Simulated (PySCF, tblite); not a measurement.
# CCl2 (triplet): changes of charge, part 3 of 4

tblite 0.8.0 and PySCF 2.14.0. Atoms count from 0. Earlier steps stand in the parts before.

## Step 23: Single point (CCl₂− (doublet), Cl[C-]Cl): wB97X-D3(BJ)/ma-def2-TZVP

Geometry: PBE0-D3(BJ)/ma-def2-SVP.

Job settings and geometry (Å):

```
{"job": {"kind": "sp", "xc": "wB97X", "basis": "ma-def2-TZVP", "d3": "d3bj", "grid": 2}, "charge": -1, "multiplicity": 2}
Cl    -1.468881    -0.405873    -0.006905
C      0.008114     0.772761    -0.059361
Cl     1.505949    -0.378540     0.014378
```

The log of the run:

```text
coarse grid: 4336 points
cycle   1  E = -958.4771281496  dE = -1.744e-01  |g| = 2.757e-01  |ddm| = 1.029e+00
cycle   2  E = -958.4917970643  dE = -1.467e-02  |g| = 2.788e-01  |ddm| = 4.585e-01
cycle   3  E = -958.5274311634  dE = -3.563e-02  |g| = 2.878e-02  |ddm| = 2.142e-01
cycle   4  E = -958.5283414944  dE = -9.103e-04  |g| = 1.386e-02  |ddm| = 5.702e-02
cycle   5  E = -958.5285933447  dE = -2.519e-04  |g| = 5.799e-03  |ddm| = 2.531e-02
cycle   6  E = -958.5286739604  dE = -8.062e-05  |g| = 1.589e-03  |ddm| = 2.062e-02
cycle   7  E = -958.5286822282  dE = -8.268e-06  |g| = 5.430e-04  |ddm| = 8.095e-03
final grid: 34704 points
cycle   8  E = -958.5198398694  dE = -2.250e-05  |g| = 4.370e-03  |ddm| = 1.060e-02
cycle   9  E = -958.5198421750  dE = -2.306e-06  |g| = 2.201e-03  |ddm| = 3.362e-03
cycle  10  E = -958.5198432289  dE = -1.054e-06  |g| = 3.729e-04  |ddm| = 1.597e-03
cycle  11  E = -958.5198433377  dE = -1.088e-07  |g| = 1.597e-04  |ddm| = 4.221e-04
cycle  12  E = -958.5198433852  dE = -4.750e-08  |g| = 6.097e-05  |ddm| = 4.754e-04
cycle  13  E = -958.5198433928  dE = -7.642e-09  |g| = 2.032e-05  |ddm| = 1.987e-04
converged SCF energy = -958.5198433928
```

Run time: 3.6 s. Hardware: 1 thread of Arm Neoverse V1, shared host.

## Step 24: Single point (CCl2− (doublet), Cl[C-]Cl): wB97X-D3(BJ)/ma-def2-TZVP in water

Geometry: PBE0-D3(BJ)/ma-def2-SVP.

Job settings and geometry (Å):

```
{"job": {"kind": "sp", "xc": "wB97X", "basis": "ma-def2-TZVP", "d3": "d3bj", "grid": 2, "solvent": "water"}, "charge": -1, "multiplicity": 2}
Cl    -1.468881    -0.405873    -0.006905
C      0.008114     0.772761    -0.059361
Cl     1.505949    -0.378540     0.014378
```

The log of the run:

```text
final grid: 34704 points
cycle   1  E = -958.6086619122  dE = -1.010e-03  |g| = 1.730e-02  |ddm| = 1.285e-01
cycle   2  E = -958.6087927808  dE = -1.309e-04  |g| = 1.312e-02  |ddm| = 3.791e-02
cycle   3  E = -958.6088923090  dE = -9.953e-05  |g| = 2.444e-03  |ddm| = 1.324e-02
cycle   4  E = -958.6089014413  dE = -9.132e-06  |g| = 1.034e-03  |ddm| = 8.177e-03
cycle   5  E = -958.6089034574  dE = -2.016e-06  |g| = 2.738e-04  |ddm| = 4.130e-03
cycle   6  E = -958.6089037402  dE = -2.828e-07  |g| = 6.062e-05  |ddm| = 1.523e-03
cycle   7  E = -958.6089037500  dE = -9.766e-09  |g| = 1.026e-05  |ddm| = 3.249e-04
converged SCF energy = -958.6089037500
```

Run time: 2.6 s. Hardware: 1 thread of Arm Neoverse V1, shared host.

## Step 25: Single point (CCl2− (quartet)): wB97X-D3(BJ)/ma-def2-TZVP

Geometry: PBE0-D3(BJ)/ma-def2-SVP, that of another charge or spin state.

Job settings and geometry (Å):

```
{"job": {"kind": "sp", "xc": "wB97X", "basis": "ma-def2-TZVP", "d3": "d3bj", "grid": 2}, "charge": -1, "multiplicity": 4}
Cl    -1.498458    -0.249926    -0.006801
C      0.005973     0.485385    -0.020229
Cl     1.515520    -0.239100     0.000850
```

The log of the run:

```text
coarse grid: 4336 points
cycle   1  E = -958.3444243037  dE =  4.265e-01  |g| = 1.971e-01  |ddm| = 5.569e+00
cycle   2  E = -958.3660711510  dE = -2.165e-02  |g| = 1.536e-01  |ddm| = 2.441e+00
cycle   3  E = -958.3773756173  dE = -1.130e-02  |g| = 3.954e-02  |ddm| = 1.008e+00
cycle   4  E = -958.3798263401  dE = -2.451e-03  |g| = 1.765e-02  |ddm| = 9.211e-01
cycle   5  E = -958.3815960089  dE = -1.770e-03  |g| = 1.784e-02  |ddm| = 1.385e+00
cycle   6  E = -958.3834053938  dE = -1.809e-03  |g| = 1.450e-02  |ddm| = 1.335e+00
cycle   7  E = -958.3860517567  dE = -2.646e-03  |g| = 1.416e-02  |ddm| = 2.034e+00
cycle   8  E = -958.3900139870  dE = -3.962e-03  |g| = 1.182e-02  |ddm| = 2.955e+00
cycle   9  E = -958.3941500099  dE = -4.136e-03  |g| = 8.548e-03  |ddm| = 3.544e+00
cycle  10  E = -958.3938639092  dE =  2.861e-04  |g| = 1.190e-02  |ddm| = 6.076e-01
cycle  11  E = -958.3950834813  dE = -1.220e-03  |g| = 1.707e-02  |ddm| = 2.578e+00
cycle  12  E = -958.3951478817  dE = -6.440e-05  |g| = 1.444e-02  |ddm| = 1.536e-01
cycle  13  E = -958.3952689195  dE = -1.210e-04  |g| = 9.810e-03  |ddm| = 2.251e-01
cycle  14  E = -958.3953506017  dE = -8.168e-05  |g| = 4.307e-03  |ddm| = 1.934e-01
cycle  15  E = -958.3953772455  dE = -2.664e-05  |g| = 6.405e-04  |ddm| = 1.897e-01
cycle  16  E = -958.3953792507  dE = -2.005e-06  |g| = 2.399e-04  |ddm| = 6.985e-02
final grid: 34704 points
cycle  17  E = -958.3871351304  dE = -2.149e-05  |g| = 4.207e-03  |ddm| = 4.312e-02
cycle  18  E = -958.3871373295  dE = -2.199e-06  |g| = 2.106e-03  |ddm| = 3.299e-02
cycle  19  E = -958.3871384856  dE = -1.156e-06  |g| = 4.610e-04  |ddm| = 1.065e-02
cycle  20  E = -958.3871387704  dE = -2.848e-07  |g| = 1.867e-04  |ddm| = 9.338e-03
cycle  21  E = -958.3871391010  dE = -3.306e-07  |g| = 1.179e-04  |ddm| = 1.842e-02
cycle  22  E = -958.3871393357  dE = -2.347e-07  |g| = 7.400e-05  |ddm| = 1.860e-02
cycle  23  E = -958.3871394606  dE = -1.250e-07  |g| = 3.926e-05  |ddm| = 1.657e-02
cycle  24  E = -958.3871394996  dE = -3.901e-08  |g| = 2.519e-05  |ddm| = 9.573e-03
cycle  25  E = -958.3871395113  dE = -1.163e-08  |g| = 1.586e-05  |ddm| = 5.128e-03
cycle  26  E = -958.3871395164  dE = -5.149e-09  |g| = 1.106e-05  |ddm| = 2.768e-03
converged SCF energy = -958.3871395164
```

It took 5.7 s on 1 thread of Arm Neoverse V1, shared host.

## Step 26: Single point (CCl₂− (quartet)): wB97X-D3(BJ)/ma-def2-TZVP in water

Geometry: PBE0-D3(BJ)/ma-def2-SVP, that of another charge or spin state.

Job settings and geometry (Å):

```
{"job": {"kind": "sp", "xc": "wB97X", "basis": "ma-def2-TZVP", "d3": "d3bj", "grid": 2, "solvent": "water"}, "charge": -1, "multiplicity": 4}
Cl    -1.498458    -0.249926    -0.006801
C      0.005973     0.485385    -0.020229
Cl     1.515520    -0.239100     0.000850
```

The log of the run:

```text
coarse grid: 4336 points
cycle   1  E = -958.4266947348  dE =  3.443e-01  |g| = 1.940e-01  |ddm| = 5.651e+00
cycle   2  E = -958.4437327794  dE = -1.704e-02  |g| = 1.467e-01  |ddm| = 6.244e-01
cycle   3  E = -958.4533315078  dE = -9.599e-03  |g| = 2.936e-02  |ddm| = 2.865e-01
cycle   4  E = -958.4541577661  dE = -8.263e-04  |g| = 1.144e-02  |ddm| = 1.579e-01
cycle   5  E = -958.4543377686  dE = -1.800e-04  |g| = 5.656e-03  |ddm| = 1.165e-01
cycle   6  E = -958.4544070850  dE = -6.932e-05  |g| = 2.268e-03  |ddm| = 5.863e-02
cycle   7  E = -958.4544555457  dE = -4.846e-05  |g| = 1.454e-03  |ddm| = 1.068e-01
cycle   8  E = -958.4544919797  dE = -3.643e-05  |g| = 1.247e-03  |ddm| = 1.231e-01
cycle   9  E = -958.4545294963  dE = -3.752e-05  |g| = 1.122e-03  |ddm| = 1.552e-01
cycle  10  E = -958.4545956389  dE = -6.614e-05  |g| = 9.644e-04  |ddm| = 3.391e-01
cycle  11  E = -958.4546494901  dE = -5.385e-05  |g| = 8.167e-04  |ddm| = 4.104e-01
cycle  12  E = -958.4546695011  dE = -2.001e-05  |g| = 3.721e-04  |ddm| = 2.524e-01
cycle  13  E = -958.4546779486  dE = -8.447e-06  |g| = 4.431e-04  |ddm| = 2.131e-01
final grid: 34704 points
cycle  14  E = -958.4464428689  dE = -2.023e-05  |g| = 4.242e-03  |ddm| = 2.419e-02
cycle  15  E = -958.4464448587  dE = -1.990e-06  |g| = 2.188e-03  |ddm| = 6.919e-03
cycle  16  E = -958.4464459880  dE = -1.129e-06  |g| = 3.094e-04  |ddm| = 7.517e-03
cycle  17  E = -958.4464461435  dE = -1.555e-07  |g| = 1.784e-04  |ddm| = 6.052e-03
cycle  18  E = -958.4464462836  dE = -1.400e-07  |g| = 1.118e-04  |ddm| = 6.189e-03
cycle  19  E = -958.4464464549  dE = -1.713e-07  |g| = 1.073e-04  |ddm| = 9.399e-03
cycle  20  E = -958.4464466281  dE = -1.732e-07  |g| = 1.000e-04  |ddm| = 9.520e-03
cycle  21  E = -958.4464468079  dE = -1.798e-07  |g| = 9.966e-05  |ddm| = 9.852e-03
cycle  22  E = -958.4464467804  dE =  2.746e-08  |g| = 9.853e-05  |ddm| = 1.462e-03
cycle  23  E = -958.4464466897  dE =  9.066e-08  |g| = 8.566e-05  |ddm| = 9.169e-03
cycle  24  E = -958.4464468880  dE = -1.983e-07  |g| = 5.812e-05  |ddm| = 2.632e-02
cycle  25  E = -958.4464470532  dE = -1.652e-07  |g| = 3.629e-05  |ddm| = 2.663e-02
cycle  26  E = -958.4464471120  dE = -5.879e-08  |g| = 2.139e-05  |ddm| = 1.596e-02
cycle  27  E = -958.4464471279  dE = -1.589e-08  |g| = 8.230e-06  |ddm| = 1.074e-02
cycle  28  E = -958.4464471288  dE = -9.734e-10  |g| = 4.011e-06  |ddm| = 1.433e-03
converged SCF energy = -958.4464471288
```

It took 6.7 s on 1 thread of Arm Neoverse V1, shared host.

## Step 27: Changes of charge: wB97X-D3(BJ)/ma-def2-TZVP

This step combines the energies above: geometries from PBE0-D3(BJ)/ma-def2-SVP, zero-point and thermal terms from PBE0-D3(BJ)/ma-def2-SVP.

Job settings and geometry (Å):

```
{"job": {"kind": "rx", "dirs": [1, -1], "geom": {"xc": "PBE0", "basis": "ma-def2-SVP", "d3": "d3bj", "grid": 1}, "hess": 1, "level": {"xc": "wB97X", "basis": "ma-def2-TZVP", "d3": "d3bj", "solvents": ["water"]}}, "charge": 0, "multiplicity": 3}
Cl    -1.498458    -0.249926    -0.006801
C      0.005973     0.485385    -0.020229
Cl     1.515520    -0.239100     0.000850
```

Output (the driver's rows laid out field by field):

```text
ionisation and electron attachment, wB97X-D3(BJ)/ma-def2-TZVP // PBE0-D3(BJ)/ma-def2-SVP

row 1
  change                  oxidation
  charge                  1
  multiplicity            2
  vertical_ev             8.7147
  vertical_s2             0.758
  formula                 CCl2
  smiles                  Cl[C]=[Cl+]
  kept                    yes
  pieces                  1
  point_group             C2v
  adiabatic_electronic_ev 8.4144
  adiabatic_ev            8.4372
  free_energy_ev          8.4558
  s2                      0.756
  bonds_moved             0 1 1.675 1.591; 1 2 1.675 1.591
  spin_on                 1 C 0.749; 2 Cl 0.126; 0 Cl 0.126
  charge_moved            0 Cl 0.359; 2 Cl 0.359; 1 C 0.282
  vertical_back_ev        8.2306
  relaxation_parent_ev    0.1839
  relaxation_ion_ev       0.3002
  reorganisation_ev       0.4841
  solution                solvent water, absolute_potential_v 5.776, solvation_parent_kj -1.72, solvation_ion_kj -260.28

row 2
  change                  oxidation
  charge                  1
  multiplicity            4
  vertical_ev             12.4793
  vertical_s2             3.763
  not_relaxed             yes

row 3
  change                  reduction
  charge                  -1
  multiplicity            2
  vertical_ev             1.4452
  vertical_s2             0.757
  formula                 CCl2
  smiles                  Cl[C-]Cl
  kept                    yes
  pieces                  1
  point_group             C2v
  adiabatic_electronic_ev 2.4164
  adiabatic_ev            2.4641
  free_energy_ev          2.4721
  s2                      0.756
  bonds_moved             1 2 1.675 1.891; 0 1 1.675 1.89
  spin_on                 1 C 0.947
  charge_moved            2 Cl -0.386; 0 Cl -0.385; 1 C -0.229
  vertical_back_ev        3.6537
  relaxation_parent_ev    1.2374
  relaxation_ion_ev       0.9711
  reorganisation_ev       2.2085
  solution                solvent water, absolute_potential_v 4.8777, solvation_parent_kj -1.72, solvation_ion_kj -233.83

row 4
  change                  reduction
  charge                  -1
  multiplicity            4
  vertical_ev             -1.1947
  vertical_s2             3.759
  unbound                 yes
```

Wall time 2 min (1 thread of Arm Neoverse V1, shared host).

Energy taken up on oxidation, or given off on reduction (eV; adiabatic with zero-point energy):

```csv
change,product,vertical,adiabatic,free energy,reorganisation,⟨S²⟩
oxidation (multiplicity 2),Cl[C]=[Cl+],8.71,8.44,8.46,0.48,0.76
oxidation (multiplicity 4),–,12.48,–,–,–,–
reduction (multiplicity 2),Cl[C-]Cl,1.45,2.46,2.47,2.21,0.76
reduction (multiplicity 4),–,-1.19,–,–,–,–
```

On oxidation to multiplicity 2 charge changes most on Cl0 (+0.36 e), Cl2 (+0.36 e), C1 (+0.28 e); the spin sits on C1 (0.75), Cl2 (0.13), Cl0 (0.13); the bond Cl0–C1 goes from 1.675 to 1.591 Å; the absolute potential is 5.78 V in water.

On reduction to multiplicity 2 charge changes most on Cl2 (-0.39 e), Cl0 (-0.39 e), C1 (-0.23 e); the spin sits on C1 (0.95); the bond C1–Cl2 goes from 1.675 to 1.891 Å; the absolute potential is 4.88 V in water.

## Step 28: Single point (CCl₂ (triplet)): B97-2/def2-TZVPD

Geometry: PBE0-D3(BJ)/ma-def2-SVP.

Job settings and geometry (Å):

```
{"job": {"kind": "sp", "xc": "B97-2", "basis": "def2-TZVPD", "grid": 2}, "charge": 0, "multiplicity": 3}
Cl    -1.498458    -0.249926    -0.006801
C      0.005973     0.485385    -0.020229
Cl     1.515520    -0.239100     0.000850
```

The log of the run:

```text
coarse grid: 4336 points
cycle   1  E = -958.4624637005  dE =  3.747e-01  |g| = 1.734e-01  |ddm| = 1.153e+00
cycle   2  E = -958.4475536791  dE =  1.491e-02  |g| = 2.614e-01  |ddm| = 3.190e-01
cycle   3  E = -958.4822354453  dE = -3.468e-02  |g| = 4.139e-02  |ddm| = 1.807e-01
cycle   4  E = -958.4833862145  dE = -1.151e-03  |g| = 1.101e-02  |ddm| = 4.590e-02
cycle   5  E = -958.4834961272  dE = -1.099e-04  |g| = 4.441e-03  |ddm| = 1.814e-02
cycle   6  E = -958.4835116017  dE = -1.547e-05  |g| = 1.242e-03  |ddm| = 5.470e-03
cycle   7  E = -958.4835131058  dE = -1.504e-06  |g| = 4.861e-04  |ddm| = 1.967e-03
final grid: 34704 points
cycle   8  E = -958.4695542673  dE = -1.711e-05  |g| = 6.027e-03  |ddm| = 2.602e-02
cycle   9  E = -958.4695444262  dE =  9.841e-06  |g| = 6.654e-03  |ddm| = 7.919e-03
cycle  10  E = -958.4695616402  dE = -1.721e-05  |g| = 1.862e-03  |ddm| = 5.367e-03
cycle  11  E = -958.4695635083  dE = -1.868e-06  |g| = 1.575e-04  |ddm| = 1.165e-03
cycle  12  E = -958.4695635226  dE = -1.433e-08  |g| = 4.324e-05  |ddm| = 1.514e-04
cycle  13  E = -958.4695635246  dE = -2.014e-09  |g| = 2.024e-05  |ddm| = 7.569e-05
converged SCF energy = -958.4695635246
```

It took 3.6 s on 1 thread of Arm Neoverse V1, shared host.

## Step 29: Single point (CCl₂+ (doublet)): B97-2/def2-TZVPD

Geometry: PBE0-D3(BJ)/ma-def2-SVP, that of another charge or spin state.

Job settings and geometry (Å):

```
{"job": {"kind": "sp", "xc": "B97-2", "basis": "def2-TZVPD", "grid": 2}, "charge": 1, "multiplicity": 2}
Cl    -1.498458    -0.249926    -0.006801
C      0.005973     0.485385    -0.020229
Cl     1.515520    -0.239100     0.000850
```

The log of the run:

```text
coarse grid: 4336 points
cycle   1  E = -958.0695734977  dE =  7.676e-01  |g| = 3.971e-01  |ddm| = 1.105e+00
cycle   2  E = -957.6599809663  dE =  4.096e-01  |g| = 1.026e+00  |ddm| = 8.285e-01
cycle   3  E = -958.1689107746  dE = -5.089e-01  |g| = 7.478e-02  |ddm| = 5.605e-01
cycle   4  E = -958.1710669886  dE = -2.156e-03  |g| = 2.299e-02  |ddm| = 8.800e-02
cycle   5  E = -958.1713764762  dE = -3.095e-04  |g| = 5.830e-03  |ddm| = 2.139e-02
cycle   6  E = -958.1714130435  dE = -3.657e-05  |g| = 2.742e-03  |ddm| = 9.107e-03
cycle   7  E = -958.1714234329  dE = -1.039e-05  |g| = 9.449e-04  |ddm| = 4.856e-03
cycle   8  E = -958.1714253874  dE = -1.954e-06  |g| = 3.901e-04  |ddm| = 2.424e-03
final grid: 34704 points
cycle   9  E = -958.1571969996  dE = -1.799e-05  |g| = 5.600e-03  |ddm| = 2.604e-02
cycle  10  E = -958.1571791134  dE =  1.789e-05  |g| = 7.454e-03  |ddm| = 7.772e-03
cycle  11  E = -958.1572007223  dE = -2.161e-05  |g| = 2.663e-03  |ddm| = 6.097e-03
cycle  12  E = -958.1572045902  dE = -3.868e-06  |g| = 1.563e-04  |ddm| = 1.595e-03
cycle  13  E = -958.1572046155  dE = -2.527e-08  |g| = 7.669e-05  |ddm| = 1.991e-04
cycle  14  E = -958.1572046240  dE = -8.540e-09  |g| = 7.437e-05  |ddm| = 1.848e-04
converged SCF energy = -958.1572046240
```

It took 3.7 s on 1 thread of Arm Neoverse V1, shared host.

## Step 30: Single point (CCl2 (triplet)): B97-2/def2-TZVPD

Geometry: PBE0-D3(BJ)/ma-def2-SVP, that of another charge or spin state.

Job settings and geometry (Å):

```
{"job": {"kind": "sp", "xc": "B97-2", "basis": "def2-TZVPD", "grid": 2}, "charge": 0, "multiplicity": 3}
Cl    -1.457180    -0.209543    -0.014884
C      0.013435     0.396205    -0.035063
Cl     1.489243    -0.196206    -0.003504
```

The log of the run:

```text
coarse grid: 4336 points
cycle   1  E = -958.4666216741  dE =  5.825e-01  |g| = 1.166e-01  |ddm| = 1.215e+00
cycle   2  E = -958.4722768247  dE = -5.655e-03  |g| = 1.070e-01  |ddm| = 2.267e-01
cycle   3  E = -958.4771126716  dE = -4.836e-03  |g| = 4.954e-02  |ddm| = 9.483e-02
cycle   4  E = -958.4784614035  dE = -1.349e-03  |g| = 1.034e-02  |ddm| = 4.744e-02
cycle   5  E = -958.4785403693  dE = -7.897e-05  |g| = 4.056e-03  |ddm| = 1.470e-02
cycle   6  E = -958.4785513622  dE = -1.099e-05  |g| = 9.074e-04  |ddm| = 4.466e-03
cycle   7  E = -958.4785519812  dE = -6.190e-07  |g| = 4.285e-04  |ddm| = 1.297e-03
final grid: 34704 points
cycle   8  E = -958.4637450076  dE = -1.688e-05  |g| = 5.858e-03  |ddm| = 2.386e-02
cycle   9  E = -958.4637389015  dE =  6.106e-06  |g| = 5.978e-03  |ddm| = 7.251e-03
cycle  10  E = -958.4637517767  dE = -1.288e-05  |g| = 1.688e-03  |ddm| = 4.741e-03
cycle  11  E = -958.4637532497  dE = -1.473e-06  |g| = 1.366e-04  |ddm| = 1.073e-03
cycle  12  E = -958.4637532601  dE = -1.039e-08  |g| = 3.838e-05  |ddm| = 1.390e-04
cycle  13  E = -958.4637532614  dE = -1.283e-09  |g| = 1.796e-05  |ddm| = 5.787e-05
converged SCF energy = -958.4637532614
```

Run time: 3.6 s. Hardware: 1 thread of Arm Neoverse V1, shared host.

## Step 31: Single point (CCl2+ (doublet), Cl[C]=[Cl+]): B97-2/def2-TZVPD

Geometry: PBE0-D3(BJ)/ma-def2-SVP.

Job settings and geometry (Å):

```
{"job": {"kind": "sp", "xc": "B97-2", "basis": "def2-TZVPD", "grid": 2}, "charge": 1, "multiplicity": 2}
Cl    -1.457180    -0.209543    -0.014884
C      0.013435     0.396205    -0.035063
Cl     1.489243    -0.196206    -0.003504
```

The log of the run:

```text
coarse grid: 4336 points
cycle   1  E = -958.1182042008  dE =  9.309e-01  |g| = 3.202e-01  |ddm| = 1.166e+00
cycle   2  E = -957.9739539478  dE =  1.443e-01  |g| = 6.565e-01  |ddm| = 6.038e-01
cycle   3  E = -958.1810484226  dE = -2.071e-01  |g| = 6.982e-02  |ddm| = 3.810e-01
cycle   4  E = -958.1827991822  dE = -1.751e-03  |g| = 1.464e-02  |ddm| = 7.487e-02
cycle   5  E = -958.1829461224  dE = -1.469e-04  |g| = 5.051e-03  |ddm| = 1.734e-02
cycle   6  E = -958.1829684438  dE = -2.232e-05  |g| = 2.133e-03  |ddm| = 6.668e-03
cycle   7  E = -958.1829739244  dE = -5.481e-06  |g| = 7.295e-04  |ddm| = 3.317e-03
final grid: 34704 points
cycle   8  E = -958.1678682286  dE = -1.580e-05  |g| = 6.072e-03  |ddm| = 2.391e-02
cycle   9  E = -958.1678462517  dE =  2.198e-05  |g| = 8.443e-03  |ddm| = 8.478e-03
cycle  10  E = -958.1678760390  dE = -2.979e-05  |g| = 2.163e-03  |ddm| = 6.202e-03
cycle  11  E = -958.1678784937  dE = -2.455e-06  |g| = 1.612e-04  |ddm| = 1.303e-03
cycle  12  E = -958.1678785290  dE = -3.530e-08  |g| = 8.010e-05  |ddm| = 2.348e-04
cycle  13  E = -958.1678785417  dE = -1.274e-08  |g| = 2.507e-05  |ddm| = 1.973e-04
cycle  14  E = -958.1678785424  dE = -7.178e-10  |g| = 7.498e-06  |ddm| = 4.126e-05
converged SCF energy = -958.1678785424
```

Run time: 3.9 s. Hardware: 1 thread of Arm Neoverse V1, shared host.

## Step 32: Single point (CCl2+ (quartet)): B97-2/def2-TZVPD

Geometry: PBE0-D3(BJ)/ma-def2-SVP, that of another charge or spin state.

Job settings and geometry (Å):

```
{"job": {"kind": "sp", "xc": "B97-2", "basis": "def2-TZVPD", "grid": 2}, "charge": 1, "multiplicity": 4}
Cl    -1.498458    -0.249926    -0.006801
C      0.005973     0.485385    -0.020229
Cl     1.515520    -0.239100     0.000850
```

The log of the run:

```text
coarse grid: 4336 points
cycle   1  E = -957.9911629252  dE =  8.460e-01  |g| = 2.569e-01  |ddm| = 1.234e+00
cycle   2  E = -958.0119897133  dE = -2.083e-02  |g| = 2.347e-01  |ddm| = 4.370e-01
cycle   3  E = -958.0353642953  dE = -2.337e-02  |g| = 9.416e-02  |ddm| = 2.001e-01
cycle   4  E = -958.0395913211  dE = -4.227e-03  |g| = 2.182e-02  |ddm| = 8.461e-02
cycle   5  E = -958.0398934760  dE = -3.022e-04  |g| = 6.601e-03  |ddm| = 2.405e-02
cycle   6  E = -958.0399234856  dE = -3.001e-05  |g| = 2.542e-03  |ddm| = 8.621e-03
cycle   7  E = -958.0399289156  dE = -5.430e-06  |g| = 8.351e-04  |ddm| = 3.328e-03
final grid: 34704 points
cycle   8  E = -958.0259579617  dE = -1.707e-05  |g| = 5.807e-03  |ddm| = 2.559e-02
cycle   9  E = -958.0259438625  dE =  1.410e-05  |g| = 7.031e-03  |ddm| = 8.234e-03
cycle  10  E = -958.0259646592  dE = -2.080e-05  |g| = 2.143e-03  |ddm| = 6.252e-03
cycle  11  E = -958.0259668377  dE = -2.179e-06  |g| = 9.668e-04  |ddm| = 2.351e-03
cycle  12  E = -958.0259674337  dE = -5.959e-07  |g| = 1.285e-04  |ddm| = 9.141e-04
cycle  13  E = -958.0259674489  dE = -1.519e-08  |g| = 5.071e-05  |ddm| = 1.833e-04
cycle  14  E = -958.0259674513  dE = -2.402e-09  |g| = 1.390e-05  |ddm| = 9.074e-05
converged SCF energy = -958.0259674513
```

Wall time 3.9 s (1 thread of Arm Neoverse V1, shared host).

(Continued in part 4 of 4.)
